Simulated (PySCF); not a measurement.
Geometries of 2 isomers of [C3H6N]+ (charge +1), from PySCF, PBE0-D3(BJ)/def2-SVP geometry optimisation, gas phase. One conformer each, no zero-point energy, no frequencies.

**Question.** Which is lower in electronic energy at this level?
A.
```xyz
10
angstrom
C      2.227    0.457    0.087
C      1.137   -0.061    0.142
C     -0.168   -0.683    0.207
N     -1.230    0.294   -0.236
H      3.204    0.914    0.041
H     -0.426   -0.998    1.230
H     -0.242   -1.561   -0.452
H     -2.173   -0.118   -0.206
H     -1.053    0.615   -1.199
H     -1.229    1.133    0.361
```
B.
```xyz
10
angstrom
C      1.999   -0.089    0.034
C      0.573   -0.030    0.197
N     -0.567    0.017    0.324
C     -1.973    0.077    0.484
H      2.413    0.931    0.067
H      2.236   -0.555   -0.936
H      2.434   -0.692    0.847
H     -2.449   -0.350   -0.410
H     -2.271    1.127    0.606
H     -2.252   -0.503    1.375
```

**Answer.** B. That is `C(C)#[N+]C`, 29.2 kcal/mol below the other.

```csv
SMILES,atoms numbered as above,E (Eh),relative (kcal/mol),relative (kJ/mol),dipole about centre of mass (D)
CC#[N+]C,[CH3:1][C:2]#[N+:3][CH3:4],-172.06757,0.0,0.0,0.52
C#CC[NH3+],[CH:1]#[C:2][CH2:3][NH3+:4],-172.02101,29.2,122.3,5.69
```

As drawn, the higher has an N–H bond, which the lower lacks.

Of two timed runs behind this (PBE0-D3(BJ)/def2-SVP geometry optimisation; inputs of 10 atoms), the shorter took 11 s of wall time and the longer 16 s, on one thread of Arm Neoverse V1. The hosts were shared with other jobs, which can slow a run.
